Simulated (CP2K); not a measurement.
# MNDOD run of C4H3F (SMILES C#C/C=C/F)

What is the vertical ionisation energy of C4H3F at MNDOD? 

The results are computed with CP2K 2026.2.

4 further runs of the same task are left out: 1 that didn't finish, 3 set aside as unsound or not needed.

## (1) The structure to begin with

C4H3F: 8 atoms, total charge 0, spin state singlet. SMILES: `C#C/C=C/F`. Geometry: relaxed at GFN2-xTB.

Bond lengths: C1–C2 1.201 Å, C2–C3 1.408 Å, C3–C4 1.327 Å, C4–F5 1.340 Å, C1–H6 1.049 Å, C3–H7 1.082 Å, C4–H8 1.080 Å. Angles: C1–C2–C3 178.2°, C2–C3–C4 122.4°, C3–C4–F5 121.5°, C2–C1–H6 179.5°, C2–C3–H7 117.0°, C4–C3–H7 120.6°, C3–C4–H8 126.1°, F5–C4–H8 112.5°.

## (2) Energy and gradient at MNDOD

The input, qs.inp:

```
&GLOBAL
   PROJECT_NAME qs
   RUN_TYPE ENERGY_FORCE
   PRINT_LEVEL MEDIUM
&END GLOBAL

&FORCE_EVAL
   METHOD Quickstep
   &DFT
      &QS
         METHOD MNDOD
         EPS_DEFAULT 1.0E-10
         &SE
            &COULOMB
               CUTOFF [angstrom] 50
               RC_RANGE [angstrom] 0
            &END COULOMB
            &EXCHANGE
               CUTOFF [angstrom] 50
               RC_RANGE [angstrom] 0
            &END EXCHANGE
         &END SE
      &END QS
      # no periodic images
      &POISSON
         PERIODIC NONE
         POISSON_SOLVER ANALYTIC
      &END POISSON
      # SCF settings
      &SCF
         SCF_GUESS ATOMIC
         EPS_SCF 1.0E-06
         MAX_SCF 100
         ADDED_MOS 2
         &DIAGONALIZATION
            ALGORITHM STANDARD
         &END DIAGONALIZATION
         &MIXING
            METHOD DIRECT_P_MIXING
            ALPHA 0.4
         &END MIXING
      &END SCF
      &PRINT
         &MOMENTS
            PERIODIC F
            REFERENCE COM
            MAX_MOMENT 1
         &END MOMENTS
         &MO ON
            ENERGIES T
            OCCUPATION_NUMBERS T
            NDIGITS 6
            &EACH
               QS_SCF 0
            &END EACH
            ADD_LAST NUMERIC
         &END MO
         &HIRSHFELD OFF
         &END HIRSHFELD
      &END PRINT
   &END DFT
   &SUBSYS
      &CELL
         ABC 9.2 12.3 11.9
         PERIODIC NONE
      &END CELL
      &COORD
         C     -0.026000     1.601700     1.421740
         C     -0.100330     0.847000     0.490780
         C     -0.202200    -0.004800    -0.625210
         C      0.194450    -1.270400    -0.591380
         F      0.089810    -2.065270    -1.665650
         H      0.043160     2.255210     2.239290
         H     -0.623000     0.416190    -1.528310
         H      0.624100    -1.779620     0.258730
      &END COORD
      &TOPOLOGY
         &CENTER_COORDINATES
         &END CENTER_COORDINATES
      &END TOPOLOGY
   &END SUBSYS
   &PRINT
      &FORCES ON
      &END FORCES
   &END PRINT
&END FORCE_EVAL
```

Started as:

```
OMP_NUM_THREADS=1 cp2k.psmp -i qs.inp -o qs.out
```

Log:

```text
CP2K| version string:                                       CP2K version 2026.2
[...]
 GLOBAL| Method name                                                        CP2K
[...]
 GLOBAL| Run type                                                   ENERGY_FORCE
[...]
                             - Atoms:                                          8
[...]
                             - Spherical basis functions:                     23
[...]
 Number of electrons:                                                         26
[...]
     1 P_Mix/Diag. 0.40E+00    0.0     0.93622256       -30.6407188679 -3.06E+01
[...]
    17 DIIS/Diag.  0.80E-07    0.0     0.00000020       -37.8849229362 -1.61E-12
  *** SCF run converged in    17 steps ***
  Core-core repulsion energy [eV]:                           1657.42179108784262
  Core Hamiltonian energy [eV]:                             -1664.97210772359313
  Two-electron integral energy [eV]:                        -2046.70172751515838
  Electronic energy [eV]:                                   -2688.32297148117186
  Total energy [eV]:                                        -1030.90118039332947
  Atomic reference energy [eV]:                              1031.64421474975143
  Heat of formation [kcal/mol]:                                17.13478067459507
[...]
 SE_DIPOLE| Moment [Debye]         -0.19338352      -1.10165763      -1.62820152
 SE_DIPOLE| Derivative [a.u.]       0.00000000       0.00000000       0.00000000
 ENERGY| Total FORCE_EVAL ( QS ) energy [hartree]            -37.884922936212462
 FORCES| Atomic forces [hartree/bohr]
 FORCES|   Atom     x               y               z               |f|
 FORCES|      1 -5.59455037E-05 -4.10454951E-03 -4.07275213E-03   5.78253979E-03
 FORCES|      2 -7.78387984E-04  1.22568651E-02  8.62261664E-03   1.50062036E-02
 FORCES|      3 -8.53481306E-03  3.24741345E-02  4.59166649E-03   3.38894651E-02
 FORCES|      4  7.02306533E-03 -5.31055729E-02 -2.83723780E-02   6.06177957E-02
 FORCES|      5  1.89733231E-03  8.33626749E-03  1.37880432E-02   1.62235434E-02
 FORCES|      6 -1.87482275E-05  1.12015565E-03  1.23475028E-03   1.66724576E-03
 FORCES|      7 -5.33998032E-03  8.67309119E-03 -8.39502955E-03   1.31990311E-02
 FORCES|      8  5.80747745E-03 -5.65039143E-03  1.26030831E-02   1.49830378E-02
 FORCES| Sum     3.08780779E-16 -1.38777878E-15  1.11022302E-16
 FORCES| Total atomic force                                       1.42604399E-15
[...]
```

It took 0.26 s on 1 thread of Arm Neoverse V1, shared host.

## (3) The doublet cation, same level

The input, calc.inp:

```
&FORCE_EVAL
 METHOD QUICKSTEP
 &DFT
  CHARGE 1
  MULTIPLICITY 2
  UNRESTRICTED_KOHN_SHAM T
  ! Quickstep
  &QS
   METHOD MNDOD
   EPS_DEFAULT 1.0E-10
   &SE
    &COULOMB
     CUTOFF [angstrom] 50
     RC_RANGE [angstrom] 0
    &END COULOMB
    &EXCHANGE
     CUTOFF [angstrom] 50
     RC_RANGE [angstrom] 0
    &END EXCHANGE
   &END SE
  &END QS
  ! cluster boundary conditions
  &POISSON
   PERIODIC NONE
   POISSON_SOLVER ANALYTIC
  &END POISSON
  ! SCF settings
  &SCF
   SCF_GUESS ATOMIC
   EPS_SCF 1.0E-06
   MAX_SCF 150
   ADDED_MOS 8
   &DIAGONALIZATION
    ALGORITHM STANDARD
   &END DIAGONALIZATION
   &MIXING
    METHOD DIRECT_P_MIXING
    ALPHA 0.4
   &END MIXING
  &END SCF
  &PRINT
   &MOMENTS
    PERIODIC F
    REFERENCE COM
    MAX_MOMENT 1
   &END MOMENTS
   &MO ON
    ENERGIES T
    OCCUPATION_NUMBERS T
    NDIGITS 6
    &EACH
     QS_SCF 0
    &END EACH
    ADD_LAST NUMERIC
   &END MO
   &HIRSHFELD OFF
   &END HIRSHFELD
  &END PRINT
 &END DFT
 &SUBSYS
  ! vacuum box
  &CELL
   ABC 9.2 12.3 11.9
   PERIODIC NONE
  &END CELL
  &COORD
   C     -0.026000     1.601700     1.421740
   C     -0.100330     0.847000     0.490780
   C     -0.202200    -0.004800    -0.625210
   C      0.194450    -1.270400    -0.591380
   F      0.089810    -2.065270    -1.665650
   H      0.043160     2.255210     2.239290
   H     -0.623000     0.416190    -1.528310
   H      0.624100    -1.779620     0.258730
  &END COORD
  &TOPOLOGY
   &CENTER_COORDINATES
   &END CENTER_COORDINATES
  &END TOPOLOGY
 &END SUBSYS
 &PRINT
  &FORCES ON
  &END FORCES
 &END PRINT
&END FORCE_EVAL
&GLOBAL
 PROJECT_NAME calc
 RUN_TYPE ENERGY_FORCE
 PRINT_LEVEL MEDIUM
&END GLOBAL
```

Started as:

```
OMP_NUM_THREADS=1 cp2k.psmp calc.inp > calc.out
```

Log:

```text
CP2K| version string:                                       CP2K version 2026.2
[...]
 GLOBAL| Method name                                                        CP2K
[...]
 GLOBAL| Run type                                                   ENERGY_FORCE
[...]
                             - Atoms:                                          8
[...]
                             - Spherical basis functions:                     23
[...]
 Number of electrons:                                                         13
[...]
     1 P_Mix/Diag. 0.40E+00    0.0     0.45960842       -30.1516431802 -3.02E+01
[...]
    26 DIIS/Diag.  0.30E-06    0.0     0.00000087       -37.5410383309 -2.83E-12
  *** SCF run converged in    26 steps ***
  Core-core repulsion energy [eV]:                           1657.42179108784262
  Core Hamiltonian energy [eV]:                             -1622.85236635980641
  Two-electron integral energy [eV]:                        -2112.22605824634093
  Electronic energy [eV]:                                   -2678.96539548297687
  Total energy [eV]:                                        -1021.54360439513437
  Atomic reference energy [eV]:                              1031.64421474975143
  Heat of formation [kcal/mol]:                               232.92562666867445
[...]
 SE_DIPOLE| Moment [Debye]         -0.21536938      -2.76234702      -3.25295617
 SE_DIPOLE| Derivative [a.u.]       0.00000000       0.00000000       0.00000000
 ENERGY| Total FORCE_EVAL ( QS ) energy [hartree]            -37.541038330875928
 FORCES| Atomic forces [hartree/bohr]
 FORCES|   Atom     x               y               z               |f|
 FORCES|      1  2.29036025E-03  2.54566298E-02  3.07514313E-02   3.99867013E-02
 FORCES|      2 -5.60195410E-03 -4.78333637E-02 -6.24658558E-02   7.88758246E-02
 FORCES|      3 -3.04285829E-02  1.35022073E-01  3.34166243E-02   1.42385145E-01
 FORCES|      4  2.87372359E-02 -1.54535198E-01 -5.68434201E-02   1.67147033E-01
 FORCES|      5  3.90167920E-03  3.27522410E-02  4.30065832E-02   5.41986955E-02
 FORCES|      6  5.10710720E-04  6.70855960E-03  8.00329737E-03   1.04555424E-02
 FORCES|      7 -7.69865830E-03  1.10925666E-02 -1.33495001E-02   1.89874570E-02
 FORCES|      8  8.28920918E-03 -8.66350784E-03  1.74808398E-02   2.11978092E-02
 FORCES| Sum     5.55111512E-17 -1.22124533E-15 -7.77156117E-16
 FORCES| Total atomic force                                       1.44861771E-15
[...]
```

Run time: 0.32 s. Hardware: 1 thread of Arm Neoverse V1, shared host.

## (4) Summary of results

Level: MNDOD.

```
                                                 quantity           value
                              singlet C4H3F: total energy    -37.88492 Eh
                             singlet C4H3F: dipole moment          1.98 D
                               singlet C4H3F: HOMO energy        -9.71 eV
                               singlet C4H3F: LUMO energy         0.11 eV
                             singlet C4H3F: HOMO–LUMO gap         9.82 eV
 singlet C4H3F: heat of formation at this unrelaxed shape   17.1 kcal/mol
                  singlet C4H3F: largest force on an atom      3.117 eV/Å
                             doublet cation: total energy    -37.54104 Eh
       doublet cation: HOMO energy (highest over α and β)       -16.50 eV
        doublet cation: LUMO energy (lowest over α and β)        -9.00 eV
doublet cation: heat of formation at this unrelaxed shape  232.9 kcal/mol
                 doublet cation: largest force on an atom      8.595 eV/Å
       vertical ionisation energy (to the doublet cation)        9.358 eV
```

Removing an electron at fixed nuclei costs 9.36 eV (903 kJ/mol). The largest force (singlet C4H3F) is 3.12 eV/Å: the shape isn't a stationary point for this species at this level.
